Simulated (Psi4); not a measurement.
**CHNO (isocyanic acid): CCSD/def2-SVP**

Aim: the energy change on altering one bond length of CHNO (isocyanic acid) at CCSD/def2-SVP, from 2 runs. 

Program for the calculation: Psi4 1.11.

### 1 The molecule

The species is CHNO (4 atoms), typed as a singlet with charge 0. As SMILES, `N=C=O`. The coordinates come from a PBE0-D4/def2-TZVP relaxation.

Bond lengths: N1–C2 1.208 Å, C2–O3 1.161 Å, N1–H4 1.004 Å. Angles: N1–C2–O3 173.0°, C2–N1–H4 125.4°.

### 2 A single-point energy at CCSD/def2-SVP

Contents of job.dat:

```
memory 1600 MB

molecule geom {
  0 1
  N      0.505000    -0.390800    -0.422600
  C     -0.462300     0.160800     0.046400
  O     -1.461800     0.645200     0.383400
  H      1.419000    -0.415200    -0.007200
}

set basis def2-SVP
set freeze_core true
set scf_type pk

E, wfn = energy("ccsd", return_wfn=True)
print_variables()
```

Run with:

```
psi4 -n 1 job.dat job.out
```

job.out:

```text
Psi4 1.11 release

   => Loading Basis Set <=

    Name: DEF2-SVP
    Role: ORBITAL
    Keyword: BASIS

         ---------------------------------------------------------
                                   SCF
                              RHF Reference
                        1 Threads,   1525 MiB Core
         ---------------------------------------------------------

  ==> Geometry <==

    Molecular point group: c1
    Full point group: C1

    Geometry (in Angstrom), charge = 0, multiplicity = 1:

       Center              X                  Y                   Z               Mass
    ------------   -----------------  -----------------  -----------------  -----------------
         N            0.979989504005    -0.538656024515    -0.440371896068    14.003074004430
         C            0.012689504005     0.012943975485     0.028628103932    12.000000000000
         O           -0.986810495995     0.497343975485     0.365628103932    15.994914619570
         H            1.893989504005    -0.563056024515    -0.024971896068     1.007825032230

  Running in c1 symmetry.

  Rotational constants: A =     29.59982  B =      0.37232  C =      0.36770 [cm^-1]
  Rotational constants: A = 887380.23329  B =  11161.96235  C =  11023.30510 [MHz]
  Nuclear repulsion =   59.480594069378860

[... 75 lines left out ...]
   @RHF iter   2:  -167.60363455632302   -4.74472e-02   5.86797e-03 ADIIS/DIIS
[... 4 lines left out ...]
   @RHF iter   7:  -167.63242755708978   -1.14550e-05   1.81045e-05 DIIS
[... 4 lines left out ...]
   @RHF iter  12:  -167.63242966364643   -9.40759e-12   1.18247e-08 DIIS
[... 33 lines left out ...]
    Nuclear Repulsion Energy =             59.4805940693788600
[... 18 lines left out ...]
 Dipole Y            :          0.4479219           -0.5238936           -0.0759716
[... 95 lines left out ...]
	SCF energy                   =   -167.63242966364660
[... 23 lines left out ...]
    E_Convergence   =     1.0e-06
[... 60 lines left out ...]
    MP2 correlation energy                    =   -0.465831275344439
[... 5 lines left out ...]
    CCSD correlation energy                   =   -0.469572877328037
[... 35 lines left out ...]
  "SCF TOTAL ENERGY"                      =>    -167.632429663647
[... 2 lines left out ...]
  Array Variable Map:
  ----------------------------------------------------------------------------
  "CURRENT DIPOLE"                        =>       0.903931725187 ... 0.321059157451 1 by 3
  "SCF DIPOLE"                            =>       0.903931725187 ... 0.321059157451 1 by 3
  "SCF TOTAL ENERGIES"                    =>    -166.895235885976 ... -167.632429663647 1 by 14

    Psi4 run time: 0:00:01.70
```

Wall time 2.6 s (1 thread of Intel Xeon 6975P-C (Granite Rapids), shared host); peak memory 0.21 GiB.

### 3 The distorted shape at the same level

Contents of chno.xyz:

```xyz
4
CHNO
N      0.601741    -0.445966    -0.469505
C     -0.462300     0.160800     0.046400
O     -1.461800     0.645200     0.383400
H      1.515741    -0.470366    -0.054105
```

Contents of job.py:

```python
import psi4

psi4.set_memory('1600 MB')
psi4.set_num_threads(1)
psi4.core.set_output_file('output.dat', False)

with open('chno.xyz') as f:
    atoms = ''.join(f.readlines()[2:])
m = psi4.geometry('0 1\n' + atoms + '')

psi4.set_options({
    'basis': 'def2-SVP',
    'reference': 'rhf',
    'freeze_core': True,
    'scf_type': 'pk',
})

energy_value, wavefunction = psi4.energy("ccsd", return_wfn=True)
print('E =', round(energy_value, 9))
```

Run with:

```
python job.py
```

output.dat:

```text
=> Loading Basis Set <=

    Name: DEF2-SVP
    Role: ORBITAL
    Keyword: BASIS

         ---------------------------------------------------------
                                   SCF
                              RHF Reference
                        1 Threads,   1525 MiB Core
         ---------------------------------------------------------

  ==> Geometry <==

    Molecular point group: c1
    Full point group: C1

    Geometry (in Angstrom), charge = 0, multiplicity = 1:

       Center              X                  Y                   Z               Mass
    ------------   -----------------  -----------------  -----------------  -----------------
         N            1.042963688307    -0.574566691669    -0.470905011445    14.003074004430
         C           -0.021077311693     0.032199308331     0.044999988555    12.000000000000
         O           -1.020577311693     0.516599308331     0.381999988555    15.994914619570
         H            1.956963688307    -0.598966691669    -0.055505011445     1.007825032230

  Running in c1 symmetry.

  Rotational constants: A =     29.17031  B =      0.33775  C =      0.33389 [cm^-1]
  Rotational constants: A = 874503.85484  B =  10125.53996  C =  10009.64222 [MHz]
  Nuclear repulsion =   57.065039594393433

[... 71 lines left out ...]
                        Total Energy        Delta E     RMS |[F,P]|
[... 3 lines left out ...]
   @RHF iter   2:  -167.56244336512077   -4.71052e-02   7.05995e-03 DIIS/ADIIS
[... 2 lines left out ...]
   @RHF iter   5:  -167.60713430165978   -1.16653e-04   7.92459e-05 DIIS
[... 2 lines left out ...]
   @RHF iter   8:  -167.60716543664810   -1.52423e-06   7.85892e-06 DIIS
[... 2 lines left out ...]
   @RHF iter  11:  -167.60716585511867   -1.29666e-09   1.23901e-07 DIIS
[... 2 lines left out ...]
  Energy and wave function converged.
[... 31 lines left out ...]
    Nuclear Repulsion Energy =             57.0650395943934328
[... 2 lines left out ...]
    Total Energy =                       -167.6071658551787209
[... 16 lines left out ...]
 Dipole Z            :          0.4655030           -0.0488310            0.4166720
[... 93 lines left out ...]
	Nuclear Rep. energy          =     57.06503959439343
[... 2 lines left out ...]
	Two-electron energy          =     48.53803394466753
[... 21 lines left out ...]
    E_Convergence   =     1.0e-06
[... 28 lines left out ...]
    Iterations converged.

    Largest TIA Amplitudes:
              5   0        -0.0476349147
              4   2        -0.0467367021
              6   0        -0.0229871271
              7   2        -0.0170081323
              5   7        -0.0152853639
              7  11         0.0152655271
              4   6         0.0141880988
              6  12        -0.0119812243
              5   1         0.0119186039
              7   6         0.0099066463

    Largest TIjAb Amplitudes:
      7   7   2   2        -0.0836196094
      6   6   0   0        -0.0537790756
      5   5   0   0        -0.0536869109
      4   4   2   2        -0.0505334195
      6   7   0   2        -0.0463394879
      7   6   2   0        -0.0463394879
      4   5   2   0        -0.0333192958
      5   4   0   2        -0.0333192958
      7   7  11  11        -0.0304542985
      2   2   0   0        -0.0235024212

    SCF energy       (wfn)                    = -167.607165855178749
    Reference energy (file100)                = -167.607165855179005

    Opposite-spin MP2 correlation energy      =   -0.346373398262199
    Same-spin MP2 correlation energy          =   -0.129740706405771
    Singles MP2 correlation energy            =   -0.000000000000000
    MP2 correlation energy                    =   -0.476114104667970
      * MP2 total energy                      = -168.083279959846976

    Opposite-spin CCSD correlation energy     =   -0.367874189458310
    Same-spin CCSD correlation energy         =   -0.110243983919965
    Singles CCSD correlation energy           =    0.000000000000000
    CCSD correlation energy                   =   -0.478118173378275
      * CCSD total energy                     = -168.085284028557282
```

On the terminal:

```text
E = -168.085284029
```

Run time: 2.6 s. Hardware: 1 thread of Intel Xeon 6975P-C (Granite Rapids), shared host; peak memory 0.21 GiB.

### 4 Results

Level: CCSD/def2-SVP, 3 core orbitals frozen.

| quantity | value |
| --- | --- |
| first shape: total energy | -168.10200 Eh |
| first shape: HOMO energy (Hartree–Fock orbitals) | -12.27 eV |
| first shape: LUMO energy (Hartree–Fock orbitals) | 4.37 eV |
| first shape: HOMO–LUMO gap (Hartree–Fock orbitals) | 16.64 eV |
| first shape: correlation energy (3 core orbitals frozen) | -469.6 mEh |
| first shape: T1 diagnostic | 0.019 |
| distorted shape: total energy | -168.08528 Eh |
| distorted shape: HOMO energy (Hartree–Fock orbitals) | -11.77 eV |
| distorted shape: LUMO energy (Hartree–Fock orbitals) | 4.06 eV |
| distorted shape: HOMO–LUMO gap (Hartree–Fock orbitals) | 15.84 eV |
| distorted shape: correlation energy (3 core orbitals frozen) | -478.1 mEh |
| distorted shape: T1 diagnostic | 0.022 |
| energy change with the N1–C2 bond stretched from 1.208 to 1.329 Å | 0.455 eV |

**Reading.** With the N1–C2 bond stretched from 1.208 to 1.329 Å the energy rises by 0.45 eV (43.9 kJ/mol). The first shape isn't relaxed at this level, so the change isn't measured from a minimum. The T1 diagnostic (distorted shape) of 0.022 is above the customary mark of 0.02, so a single reference may not serve.
